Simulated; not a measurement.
# Cubic perovskite KNbO₃ (cubic high-temperature phase)

Level of theory: r²SCAN (plane waves, PAW).

Numerical settings: plane-wave cutoff 600 eV, 6×6×6 k mesh, finite displacements, no spin polarisation, scalar-relativistic PAW data made under PBE.

Cell (relaxed at this level):

```yaml
crystal:
  lattice:
    - [3.99629, 0.00000, 0.00000]
    - [0.00000, 3.99629, 0.00000]
    - [0.00000, 0.00000, 3.99629]
  atoms:
    - { symbol: K, position: [0.00000, 0.00000, 0.00000] }
    - { symbol: Nb, position: [0.50000, 0.50000, 0.50000] }
    - { symbol: O, position: [0.50000, 0.00000, 0.50000] }
    - { symbol: O, position: [0.00000, 0.50000, 0.50000] }
    - { symbol: O, position: [0.50000, 0.50000, 0.00000] }
```

```yaml
high_frequency_dielectric_constant: 5.74
```

Note: the relaxation could not lower the start's symmetry, so the cell can be a saddle point above a distorted one; the run finds an imaginary mode (221i cm⁻¹), so the cell is a saddle point at this level.
